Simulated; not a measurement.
## Hydrogen shift through a shuttle

Start structure (CH4FNO, singlet), relaxed at PBE0-D4/def2-TZVP:

```xyz
8
angstrom
H -1.1620 -0.6974 0.4316
O -0.4899 -1.3130 0.0605
C 0.5525 -0.6068 -0.3171
H 1.3415 -1.2287 -0.7408
N 0.6101 0.6561 -0.1921
H -0.7121 1.1317 0.4504
F -1.6136 0.9972 0.8338
H 1.4736 1.0610 -0.5264
```

The step: CH₃NO ([NH][CH][OH]) + HF → CH₃NO ([NH2][CH][O]) + HF; bonds formed: H1–F7, N5–H6; bonds broken: H1–O2, H6–F7. Computed with an electronic-structure code (basis: def2-TZVPP and def2-QZVPP); correlated methods freeze the cores. Extrapolation: Hartree–Fock as exp(−7.88 √X), correlation as X^−2.97. Energies below are by CCSD(T) at an estimated basis limit (MP2 extrapolated from triple and quadruple zeta, plus CCSD(T) − MP2 in triple zeta).

Question: What are the electronic barrier and the energy of the step, from the start structure to the end structure? (An estimate is asked for; the value comes from the calculation.)

Answer: The calculation gives: Barrier 22.4 kJ/mol; step energy -40.7 kJ/mol (downhill); reverse barrier, their difference, 63.1 kJ/mol. Barrier and step energy count from the start structure, the reverse barrier from the end structure.

The saddle point: One imaginary mode of 865i cm⁻¹.
| pair | start (Å) | saddle (Å) | end (Å) |
| --- | --- | --- | --- |
| H1–F7 | 1.80 | 1.40 | 0.96 |
| N5–H6 | 1.55 | 1.21 | 1.01 |
| H1–O2 | 0.98 | 1.06 | 1.57 |
| H6–F7 | 0.99 | 1.21 | 2.09 |

Zero-point energy (harmonic, PBE0-D4): ZPE is 157.1 kJ/mol at the start and 147.7 kJ/mol at the saddle, so the barrier goes from 22.4 to 13.0 kJ/mol.

T1 diagnostic: at most 0.016.

Labels in which every atom is bracketed show which atoms are joined, not bond orders.

For scale, one of the runs: CCSD(T)/def2-TZVPP, 180 basis functions, launched by `dft run in.yaml --threads 2 --pin off --events-out ev --progress --plain --max-ram 4352MiB`. Hardware: 2 CPU threads of an Intel Xeon 6975P-C, shared host. Wall time 17 s; peak host memory 2 GiB.
